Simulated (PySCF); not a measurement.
Match the calculated data to a structure.

All candidates are C5H8.

- UV, strongest line: among the 8 lowest singlet transitions: S2 at 6.88 eV (180 nm, f = 0.312) [TDDFT CAM-B3LYP/def2-SVPD]
- Triplet: lowest triplet excitation (Tamm–Dancoff): 4.26 eV [TDA CAM-B3LYP/def2-SVPD]
- 1H NMR: chemical shifts (computed TMS as zero) by class: 5.22 (2 H), 2.84 (4 H), 1.99 (2 H) ppm [GIAO PBE0/pcSseg-1]
- UV, first state: lowest singlet excitation: 6.88 eV (180 nm, f = 0.015) [TDDFT CAM-B3LYP/def2-SVPD]
- 13C NMR: chemical shifts (computed TMS as zero) by class: 157.9 (1 C), 114.7 (1 C), 31.5 (2 C), 15.8 (1 C) ppm [GIAO PBE0/pcSseg-1]
- Couplings: largest of the computed one-bond spin–spin couplings (means over like bonds): 13C–1H +161.9 (×2), 13C–1H +140.3 (×2), 13C–1H +139.3 (×4), 13C–13C +80.9, 13C–13C +35.2 (×2), 13C–13C +29.8 (×2) Hz [B3LYP/pcJ-1, spin–dipole term left out]
- Rotational structure: rotational constants A, B, C: 10.798, 4.659, 3.466 GHz [GFN2-xTB]
- Polarisability: 58.1 au [CAM-B3LYP/def2-SVPD]

The electronic properties come from PySCF, for the isolated species, density fitting. Levels stand in brackets. Isolated species at its GFN2-xTB geometry, gas phase. Each NMR value is the plain mean over a class of atoms that symmetry, rotation or inversion makes alike.

Question: Which candidate is it?
A. `C=C1CCC1`
B. `C=CCC=C`
C. `C=C1C[C@@H]1C`
D. `C=C/C=C/C`

Answer: A. It is `C=C1CCC1`. Numbering: `[CH2:1]=[C:2]1[CH2:3][CH2:4][CH2:5]1`. Its formula, C5H8, gives 2 degrees of unsaturation: 1 ring and 1 π bond in the structure found. 5 carbons fall into 4 classes; from least to most shielded: fully substituted alkene carbon [C2] (157.9 ppm), terminal =CH2 carbon [C1] (114.7 ppm), allylic carbon [C3/C5] (31.5 ppm, 2 C), four-membered-ring carbon [C4] (15.8 ppm). Hydrogen classes from least to most shielded: 2 H on a terminal =CH2 carbon, C1 (5.22 ppm), 4 H on 2 allylic carbons, C3/C5 (2.84 ppm), 2 H on a four-membered-ring carbon, C4 (1.99 ppm). The couplings run between: +161.9 Hz, terminal =CH2 carbon [C1] and its hydrogen (with 1 like pair); +140.3 Hz, four-membered-ring carbon [C4] and its hydrogen (with 1 like pair); +139.3 Hz, allylic carbon [C3] and its hydrogen (with 3 like pairs); +80.9 Hz, terminal =CH2 carbon [C1] and fully substituted alkene carbon [C2]; +35.2 Hz, fully substituted alkene carbon [C2] and allylic carbon [C3] (with 1 like pair); +29.8 Hz, allylic carbon [C3] and four-membered-ring carbon [C4] (with 1 like pair). The optimised geometry has point group C2v and is an asymmetric top.

The others, at the same levels:
- `C=C/C=C/C` fails: it has 5 carbon classes against 4; its computed 13C shifts are 145.7 (1 C), 140.3 (1 C), 139.2 (1 C), 121.4 (1 C), 22.5 (1 C) ppm, 1H shifts are 6.53 (1 H), 6.35 (1 H), 5.97 (1 H), 5.36 (1 H), 5.24 (1 H), 1.95 (3 H) ppm and lowest singlet excitation is 5.89 eV (210 nm, f = 0.831) (against 6.88 eV).
- `C=C1C[C@@H]1C` fails: it has 5 carbon classes against 4; its computed 13C shifts are 146.2 (1 C), 109.3 (1 C), 20.6 (1 C), 14.0 (1 C), 12.1 (1 C) ppm, 1H shifts are 5.85 (1 H), 5.78 (1 H), 1.43 (1 H), 1.21 (1 H), 1.18 (3 H), 0.62 (1 H) ppm and rotational constant A is 9.295 GHz (against 10.798 GHz).
- `C=CCC=C` fails: it has 3 carbon classes against 4; its computed 13C shifts are 146.9 (2 C), 122.0 (2 C), 47.2 (1 C) ppm, 1H shifts are 5.98 (2 H), 5.42 (2 H), 5.28 (2 H), 2.91 (2 H) ppm and rotational constant A is 19.666 GHz (against 10.798 GHz).

Each candidate is one conformer, not necessarily the lowest. Dipoles, sizes and rotational constants follow the conformer. The torsions of the flexible species, by atom-mapped SMILES:
- `[CH2:1]=[CH:2]/[CH:3]=[CH:4]/[CH3:5]`: C1–C2–C3–C4 180°
- `[CH2:1]=[CH:2][CH2:3][CH:4]=[CH2:5]`: C1–C2–C3–C4 117°, C2–C3–C4–C5 117°

Wall-clock times with 13 atoms in the input: PBE0/pcSseg-1 NMR shielding (4 runs), 8.3 to 14 s each; TDDFT PBE0/def2-SVPD, 13 s; TDDFT CAM-B3LYP/def2-SVPD (2 runs), 16 to 18 s each; B3LYP/pcJ-1 indirect spin-spin coupling, 18 s. They ran on one thread (processor not recorded). The times give a sense of scale, and aren't a controlled comparison.
